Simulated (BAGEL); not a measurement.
**HNC (hydrogen isocyanide) at HF/3-21G (density fitting with qzvpp-jkfit)**

What is the vertical ionisation energy of HNC (hydrogen isocyanide) at HF/3-21G (density fitting with qzvpp-jkfit)? 

The calculation is run with BAGEL 1.2.2.

21 further runs of the same task are left out: 21 set aside as unsound or not needed.

**1. The molecule**

The species is HNC (3 atoms), meant as a singlet with charge 0. As SMILES, `[C-]#[NH+]`. The coordinates come from a GFN2-xTB relaxation.

Bond lengths: C1–N2 1.158 Å, N2–H3 0.998 Å. Angles: C1–N2–H3 180.0°.

**2. A single-point energy at HF/3-21G (density fitting with qzvpp-jkfit)**

File job.json:

```json
{ "bagel": [

{
  "title": "molecule",
  "basis": "3-21g",
  "df_basis": "qzvpp-jkfit",
  "angstrom": true,
  "geometry": [
    { "atom": "C", "xyz": [      -0.621730,       0.881050,      -0.240870 ] },
    { "atom": "N", "xyz": [       0.030280,      -0.042450,       0.011770 ] },
    { "atom": "H", "xyz": [       0.591450,      -0.838600,       0.229100 ] }
  ]
},

{ "title": "hf" },

{ "title": "print", "file": "orbitals.molden", "orbitals": true }

]}
```

Command:

```console
BAGEL_NUM_THREADS=1 BAGEL job.json > job.out
```

Output:

```text
* using 1 threads per process

  ===============================================================
  ===============================================================

  *** Geometry ***

  { "atom" : "C", "xyz" : [     -1.174899,      1.664943,     -0.455178 ] },
  { "atom" : "N", "xyz" : [      0.057221,     -0.080219,      0.022242 ] },
  { "atom" : "H", "xyz" : [      1.117679,     -1.584724,      0.432936 ] },

  Number of auxiliary basis functions:      170

  Since a DF basis is specified, we compute 2- and 3-index integrals:
    o Being stored without compression. Storage requirement is 0.001 GB

  Number of basis functions:       20
  Number of electrons      :       14

    * METHOD: MOLECULE                             0.02

  *** RHF ***

  === Nuclear Repulsion ===
    24.3710962191

      * DIIS with orbital gradients will be used.

  === RHF iteration (3-21g) ===
      0        -92.30172452          0.03562327           0.00
      1        -92.32757115          0.02156930           0.00
      2        -92.33879221          0.00416436           0.00
      3        -92.33942361          0.00062876           0.00
      4        -92.33945117          0.00011146           0.00
      5        -92.33945254          0.00001748           0.00
      6        -92.33945256          0.00000463           0.00
      7        -92.33945256          0.00000034           0.00
      8        -92.33945256          0.00000007           0.00
      9        -92.33945256          0.00000002           0.00
     10        -92.33945256          0.00000000           0.00
    * SCF iteration converged.

    * Permanent dipole moment:
           (   -0.630866,     0.894864,    -0.244336) a.u.

    * METHOD: HF                                   0.04

    * METHOD: PRINT                                0.00

  ===============================================================
```

Run time: 0.18 s. Hardware: 1 thread of Arm Neoverse V1, shared host.

**3. The doublet cation, same level**

File input.json:

```json
{ "bagel" : [

{
  "title" : "molecule",
  "basis" : "3-21g",
  "df_basis" : "qzvpp-jkfit",
  "angstrom" : true,
  "geometry" : [
    { "atom" : "C", "xyz" : [      -0.621730,       0.881050,      -0.240870 ] },
    { "atom" : "N", "xyz" : [       0.030280,      -0.042450,       0.011770 ] },
    { "atom" : "H", "xyz" : [       0.591450,      -0.838600,       0.229100 ] }
  ]
},

{ "title" : "uhf", "charge" : 1, "nopen" : 1 },

{ "title" : "print", "file" : "orbitals.molden", "orbitals" : true }

]}
```

Command:

```console
BAGEL_NUM_THREADS=1 BAGEL input.json > input.out
```

Output:

```text
* using 1 threads per process

  ===============================================================
  ===============================================================

  *** Geometry ***

  { "atom" : "C", "xyz" : [     -1.174899,      1.664943,     -0.455178 ] },
  { "atom" : "N", "xyz" : [      0.057221,     -0.080219,      0.022242 ] },
  { "atom" : "H", "xyz" : [      1.117679,     -1.584724,      0.432936 ] },

  Number of auxiliary basis functions:      170

  Since a DF basis is specified, we compute 2- and 3-index integrals:
    o Being stored without compression. Storage requirement is 0.001 GB

  Number of basis functions:       20
  Number of electrons      :       14

    * METHOD: MOLECULE                             0.02

  *** Open-shell HF ***

  === Nuclear Repulsion ===
    24.3710962191

      * DIIS with orbital gradients will be used.

  === UHF iteration (3-21g) ===
      0        -91.83164906          0.08944324           0.00
      1        -91.88598268          0.08383954           0.00
      2        -91.90165135          0.07273393           0.00
      3        -91.93567515          0.00712131           0.00
      4        -91.93977342          0.00304940           0.00
      5        -91.94269457          0.00144483           0.00
      6        -91.94697508          0.00102974           0.00
      7        -91.95086686          0.00129468           0.00
      8        -91.95022433          0.00159658           0.00
      9        -91.95154904          0.00047205           0.00
     10        -91.95155871          0.00016574           0.00
     11        -91.95157400          0.00007868           0.00
     12        -91.95157420          0.00000461           0.00
     13        -91.95157429          0.00000175           0.00
     14        -91.95157430          0.00000035           0.00
     15        -91.95157430          0.00000015           0.00
     16        -91.95157430          0.00000007           0.00
     17        -91.95157430          0.00000003           0.00
     18        -91.95157430          0.00000000           0.00
    * SCF iteration converged.

    * S^2 (UHF) is 1.1674

    * Permanent dipole moment:
           (   -0.084691,     0.120935,    -0.032733) a.u.

    * METHOD: UHF                                  0.07

    * METHOD: PRINT                                0.00

  ===============================================================
```

Run time: 0.2 s. Hardware: 1 thread of Arm Neoverse V1, shared host.

**4. Outcome**

Level: HF/3-21G (density fitting with qzvpp-jkfit).

| quantity | value |
| --- | --- |
| singlet HNC: total energy | -92.33945 Eh |
| singlet HNC: dipole moment | 2.85 D |
| singlet HNC: HOMO energy | -12.84 eV |
| singlet HNC: LUMO energy | 5.94 eV |
| singlet HNC: HOMO–LUMO gap | 18.78 eV |
| doublet cation: total energy | -91.95157 Eh |
| doublet cation: ⟨S²⟩ | 1.167 |
| vertical ionisation energy (to the doublet cation) | 10.555 eV |

What this shows: Removing an electron at fixed nuclei costs 10.55 eV (1018 kJ/mol). −ε(HOMO) before ionisation, 12.84 eV, is 2.28 eV above this ionisation energy. ⟨S²⟩ (doublet cation) is 1.17 where a pure doublet has 0.75: the reference is spin-contaminated.
